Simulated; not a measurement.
**Energy of Si (space group No. 148) less that of diamond-structure Si, by level of theory**

No measured value is used here.

```tsv
level (code)	value (meV/atom)
LDA	120
PBE	(withheld)
PBEsol	116
PBE-D3(BJ)	120
PBE-D4	119
```

Question: Complete the blanks.

Answer: 
- PBE, value (meV/atom): 159

LDA, PBE, PBEsol, PBE-D3(BJ), PBE-D4: the relaxation could not lower the start's symmetry, so the cell can be a saddle point above a distorted one. PBE-D4: a distance lies near a switch of the dispersion term, which can move the cell. Each level is taken at its own relaxed cell. The program's density-functional and Hartree–Fock values are scalar-relativistic unless marked +SOC, with PAW data made under PBE.
